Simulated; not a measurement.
C4H6F2 can be A, `C/C=C(\F)CF`, or B, `C/C=C/C(F)F`.

Gas-phase electronic energies from the program, PBE0-D4/def2-TZVP geometries. CCSD(T)/CBS adds triple-zeta CCSD(T) − MP2 to the extrapolated MP2 energy (def2 sets, frozen cores). Double bonds are as drawn, so ΔE can hold a change between cis and trans. DFT in def2-TZVPP. B3LYP here is the variant with VWN-RPA as its local correlation; programs differ in this. Each species was taken in one conformer, which may not be the lowest.

(1) Which isomer does CCSD(T)/CBS put lower? Give the gap. (Best estimate.)

(2) Give E(B) − E(A) in kJ/mol with HF/def2-TZVPP, r2SCAN-D4, CCSD/def2-TZVPP, CCSD(T)/def2-SVP, B2PLYP, B3LYP-D4, LDA (SPW92). (Best estimate.)

(3) Does the order hold for the free energy at 298.15 K (harmonic terms from PBE0-D4)? (Estimate.)

Largest T1 diagnostic: 0.011.

Results:

(1) Computed: B, by 28.9 kJ/mol.

(2) The program gave: HF/def2-TZVPP -31.9, r2SCAN-D4 -26.2, CCSD/def2-TZVPP -29.7, CCSD(T)/def2-SVP -31.0, B2PLYP -27.7, B3LYP-D4 -24.9, LDA (SPW92) -23.3. None reverses the order clearly.

(3) Computed: Yes: G(B) − G(A) = -28.3 kJ/mol, for one conformer each.

Leaving LDA and LC-ωPBE aside and taking each functional with its dispersion term where it has one, the values, not all of them listed here, spread over 5.0 kJ/mol, from PBE-QIDH to PBE-D4. From BLYP to BHLYP (50 % exact exchange), in def2-TZVPP and without D4, E(B) − E(A) moves by −3.8 kJ/mol.

Wall times of runs on species here (12 atoms): LC-wPBE/def2-TZVPP single point, 2.8 s; B3LYP-D4/def2-TZVPP single point (2 runs), 4.8 to 8 s each; CCSD(T)/def2-SVP single point (2 runs), 11 to 17 s each; CCSD(T)/def2-TZVPP single point (2 runs), 5.3 to 8.4 min each. They ran on 4 threads of Arm Neoverse V1 (where recorded). Some hosts were shared with other jobs. The program was a development build.
